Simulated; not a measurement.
Species: S, charge 0, triplet.

Total energies in hartree. UHF or UKS for unpaired electrons; spin-orbit terms are left out. Correlated methods leave the cores frozen. No relativity.

```csv
species,HF/aug-cc-pV(T+d)Z,CCSD(T)/aug-cc-pV(T+d)Z,HF/aug-cc-pV(Q+d)Z,CCSD(T)/aug-cc-pV(Q+d)Z,CCSDT(Q)/aug-cc-pV(Q+d)Z
1: S (triplet),-397.50998,-397.65728,-397.51275,-397.66870,-397.66972
2: S- (doublet),-397.54265,-397.72887,-397.54525,-397.74354,-397.74486
```

Work out the electron affinity (S- (doublet) against S (triplet)) in eV: take Hartree-Fock from aug-cc-pV(Q+d)Z, extrapolate the CCSD(T) correlation energy as X^-3 (X = 3, 4), and add CCSDT(Q) - CCSD(T) in aug-cc-pV(Q+d)Z. 1 hartree = 27.211 eV.


Species 1: correlation (64·(-0.15595) - 27·(-0.14730))/37 = -0.16226; step -0.00102; E1 = -397.51275 + (-0.16226) + (-0.00102) = -397.67603
Species 2: correlation (64·(-0.19829) - 27·(-0.18622))/37 = -0.20710; step -0.00132; E2 = -397.54525 + (-0.20710) + (-0.00132) = -397.75367
+1·E1 -1·E2 = 0.07764 hartree = 2.11 eV. Measured: 2.08 eV (pymatgen's periodic table). The composite differs from it by +0.04 eV; core, relativistic and spin-orbit terms are not in it.
